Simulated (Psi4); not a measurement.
# CN− (cyanide) at M06-L/aug-cc-pVTZ

Aim: the vertical ionisation energy of CN− (cyanide) at M06-L/aug-cc-pVTZ, from 2 runs. 

Program for the calculation: Psi4 1.11.

### Step 1. The system as given

CN−: 2 atoms, total charge -1, spin state singlet. SMILES: `[C-]#N`. The coordinates come from a PBE0-D4/def2-TZVPD relaxation.

Bond lengths: C1–N2 1.170 Å.

### Step 2. Energy and forces at M06-L/aug-cc-pVTZ

job.dat

```
memory 1.6 GB

molecule mol {
  -1 1
  C      0.499700    -0.161700     0.257300
  N     -0.499700     0.161700    -0.257300
  symmetry c1
}

set globals {
  reference rks
  puream true
  e_convergence 1e-09
  d_convergence 1e-08
  scf_type pk
  dft_radial_points 99
  dft_spherical_points 590
}

E, wfn = gradient('m06-l/aug-cc-pVTZ', return_wfn=True)
oeprop(wfn, 'QUADRUPOLE', 'DIPOLE', 'WIBERG_LOWDIN_INDICES')
print_variables()
```

Launch:

```sh
$ psi4 -n 1 job.dat job.out
```

job.out (excerpt; [...] marks lines left out):

```text
[...]
  Running in c1 symmetry.
[...]
  Nuclear repulsion =   19.000956281889884
[...]
  Multiplicity = 1
[...]
  Nalpha       = 7
  Nbeta        = 7
[...]
    Number of basis functions: 92
[...]
   @RKS iter   1:   -92.58359130405302   -3.98380e-01   8.11490e-03 DIIS/ADIIS
[...]
   @RKS iter  12:   -92.86807833652810   -8.19966e-12   7.92207e-09 DIIS
[...]
    Orbital Energies [Eh]
    ---------------------
    Doubly Occupied:
       1A    -13.892599     2A     -9.780937     3A     -0.578284
       4A     -0.123268     5A     -0.042989     6A     -0.042989
       7A     -0.000444
[...]
  @RKS Final Energy:   -92.86807833652810
   => Energetics <=
    Nuclear Repulsion Energy =             19.0009562818898843
    One-Electron Energy =                -166.7165015987330321
    Two-Electron Energy =                  67.2690250998540904
    DFT Exchange-Correlation Energy =     -12.4215581195390534
    Empirical Dispersion Energy =           0.0000000000000000
    VV10 Nonlocal Energy =                  0.0000000000000000
    Total Energy =                        -92.8680783365281002
[...]
  -Total Gradient:
     Atom            X                  Y                   Z
    ------   -----------------  -----------------  -----------------
       1        0.000000000000    -0.000000000000    -0.012662142805
       2       -0.000000000000    -0.000000000000     0.012658468917
[...]
 Multipole Moments:
 ------------------------------------------------------------------------------------
     Multipole            Electronic (a.u.)      Nuclear  (a.u.)        Total (a.u.)
 ------------------------------------------------------------------------------------
 L = 1.  Multiply by 2.5417464519 to convert [e a0] to [Debye]
 Dipole X            :         -0.0000000           -0.0000000           -0.0000000
 Dipole Y            :          0.0000000            0.0000000            0.0000000
 Dipole Z            :         -0.2633634            0.0015679           -0.2617956
 Magnitude           :                                                    0.2617956
 L = 2.  Multiply by 1.3450342976 to convert [e a0^2] to [Debye ang]
 Quadrupole XX       :        -10.9289650            0.0000000          -10.9289650
 Quadrupole XY       :         -0.0000000           -0.0000000           -0.0000000
[...]
```

Run time: 17 s. Hardware: 1 thread of Intel Xeon Platinum 8488C (Sapphire Rapids), shared host; peak memory 0.74 GiB.

### Step 3. Doublet neutral CN, same level

calc.py

```python
import psi4

psi4.set_memory(1600000000)
psi4.set_num_threads(1)
psi4.set_output_file('output.dat', False)

m = psi4.geometry("""
0 2
C
N 1 1.169701
units angstrom
symmetry c1
""")

psi4.set_options({
    'reference': 'uks',
    'puream': True,
    'e_convergence': 1e-09,
    'd_convergence': 1e-08,
    'scf_type': 'pk',
    'dft_radial_points': 99,
    'dft_spherical_points': 590,
    'maxiter': 200,
})

energy_value, wavefunction = psi4.gradient('m06-l/aug-cc-pVTZ', return_wfn=True)
psi4.oeprop(wavefunction, 'MULLIKEN_CHARGES', 'QUADRUPOLE', 'WIBERG_LOWDIN_INDICES', title='M06-L')
print('gradient / Eh bohr^-1')
print(energy_value.np.round(6))
print(f'energy = {wavefunction.energy():.10f} Eh')
```

Launch:

```sh
$ python calc.py
```

output.dat (excerpt; [...] marks lines left out):

```text
[...]
  Running in c1 symmetry.
[...]
  Nuclear repulsion =   19.000960799503464
[...]
  Multiplicity = 2
[...]
  Nalpha       = 7
  Nbeta        = 6
[...]
    Number of basis functions: 92
[...]
   @UKS iter   1:   -92.55901477847280   -3.73804e-01   7.11056e-03 DIIS/ADIIS
[...]
   @UKS iter  13:   -92.73737378316461   -6.06803e-12   1.56022e-09 DIIS
[...]
   @S^2 Observed:                7.640311664E-01
[...]
  @UKS Final Energy:   -92.73737378316461
   => Energetics <=
    Nuclear Repulsion Energy =             19.0009607995034635
    One-Electron Energy =                -162.3024365514123133
    Two-Electron Energy =                  62.7341262413639384
    DFT Exchange-Correlation Energy =     -12.1700242726197079
    Empirical Dispersion Energy =           0.0000000000000000
    VV10 Nonlocal Energy =                  0.0000000000000000
    Total Energy =                        -92.7373737831646139
[...]
  -Total Gradient:
     Atom            X                  Y                   Z
    ------   -----------------  -----------------  -----------------
       1        0.000000000000     0.000000000000    -0.014046353523
       2       -0.000000000000     0.000000000000     0.014068472518
[...]
 Multipole Moments:
 ------------------------------------------------------------------------------------
     Multipole            Electronic (a.u.)      Nuclear  (a.u.)        Total (a.u.)
 ------------------------------------------------------------------------------------
 L = 1.  Multiply by 2.5417464519 to convert [e a0] to [Debye]
 Dipole X            :         -0.0000000            0.0000000           -0.0000000
 Dipole Y            :          0.0000000            0.0000000            0.0000000
 Dipole Z            :         -0.5849033           -0.0015679           -0.5864711
 Magnitude           :                                                    0.5864711
 L = 2.  Multiply by 1.3450342976 to convert [e a0^2] to [Debye ang]
 Quadrupole XX       :         -8.0270072            0.0000000           -8.0270072
 Quadrupole XY       :          0.0000000            0.0000000            0.0000000
[...]
```

On the terminal:

```text
gradient / Eh bohr^-1
[[ 0.        0.       -0.014046]
 [-0.        0.        0.014068]]
energy = -92.7373737832 Eh
```

Run time: 22 s. Hardware: 1 thread of Intel Xeon Platinum 8488C (Sapphire Rapids), shared host; peak memory 0.74 GiB.

### Step 4. Results

Level: M06-L/aug-cc-pVTZ.

| quantity | value |
| --- | --- |
| singlet CN−: total energy | -92.86808 Eh |
| singlet CN−: HOMO energy | -0.01 eV |
| singlet CN−: LUMO energy | 4.71 eV |
| singlet CN−: HOMO–LUMO gap | 4.73 eV |
| singlet CN−: largest force on an atom | 0.651 eV/Å |
| doublet neutral CN: total energy | -92.73737 Eh |
| doublet neutral CN: dipole moment | 1.49 D |
| doublet neutral CN: HOMO energy (highest over α and β) | -9.46 eV |
| doublet neutral CN: LUMO energy (lowest over α and β) | -6.64 eV |
| doublet neutral CN: ⟨S²⟩ | 0.764 |
| doublet neutral CN: largest force on an atom | 0.723 eV/Å |
| vertical ionisation energy (to the doublet neutral) | 3.557 eV |

The vertical ionisation energy comes to 3.56 eV (82 kcal/mol). The largest force (singlet CN−) is 0.65 eV/Å: the shape isn't a stationary point for this species at this level. The negative HOMO energy of the first species, 0.01 eV, lies 3.54 eV below that difference.
